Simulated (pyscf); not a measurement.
Structures and frequencies: ωB97X-D3(BJ)/def2-SVP in PySCF.

Q: H₂N–Al(NH₂)–NH₂ + H₂ → NH₃ + H₂N–AlH–NH₂
Surface: singlet. Broken: Al–N, H–H. Formed: H–N, Al–H. Give ΔE‡ and ΔE from ωB97M-D3(BJ)/def2-TZVP, relative to the separated reactants.

A: ΔE‡ = 22.5 kcal/mol, ΔE = +13.1 kcal/mol. Zero-point energy shifts the barrier by +2.9 kcal/mol. It is a four-centre exchange, with an imaginary mode of 1268i cm⁻¹. On the product side the descent ends in an adduct with a Al–N contact, 22.5 kcal/mol under the separated products and 30.8 kcal/mol under the saddle at ωB97X-D3(BJ)/def2-TZVP. What is counted as broken (Al–N) persists as a longer contact in the product adduct; parting that adduct is a step of its own. At the saddle there is also a short Al–H contact that neither side keeps. This is the saddle that the search found; another between the same sides may lie lower.
